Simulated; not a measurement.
The cluster O3. Total charge 0; singlet. Geometry PBE-D4/def2-TZVP, basis def2-TZVP.

| atom | x (Å) | y (Å) | z (Å) |
| --- | --- | --- | --- |
| O1 | 0.1937 | 0.3569 | -0.7286 |
| O2 | -0.2596 | 0.4697 | 0.6385 |
| O3 | 0.0659 | -0.8266 | 0.0901 |

```csv
run,HOMO (eV),LUMO (eV)
A,-7.63,-3.69
B,-10.99,-1.22
C,-9.32,-2.45
D,-7.15,-3.87
```

The structure holds 3 bonds between oxygen atoms, so isomers without such links may lie far lower. Another isomer (singlet) lies 1.22 eV lower at PBE0-D4/def2-TZVP; other spin states weren't run for this one.

Task: The runs used CAM-B3LYP, PBE, PBE0, r2SCAN. Estimate which is which.

Result: A r2SCAN (0 % exact exchange); B CAM-B3LYP (range-separated); C PBE0 (25 % exact exchange); D PBE (0 % exact exchange). Exact exchange lowers occupied and raises empty levels; among semilocal functionals meta-GGAs tend to open the gap a little, and such runs are hard to tell apart. The gap grows from 3.28 eV (PBE) to 9.77 eV (CAM-B3LYP). The restricted singlet is unstable towards broken spin symmetry in Hartree–Fock (as tested in another run); at r2SCAN-D4/def2-TZVP, CAM-B3LYP-D4/def2-TZVP, PBE0-D4/def2-TZVP, PBE-D4/def2-TZVP this wasn't settled.

Wall time of the runs with 3 atoms in the input: PBE0-D4/def2-TZVP single point, 0.35 s; CAM-B3LYP-D4/def2-TZVP single point, 0.45 s; PBE-D4/def2-TZVP single point, 0.45 s; r2SCAN-D4/def2-TZVP single point, 0.6 s. They ran on 2 threads of Intel Xeon 6975P-C. The times give a sense of scale, and aren't a controlled comparison. The hosts were shared with other jobs. The program was a development build.
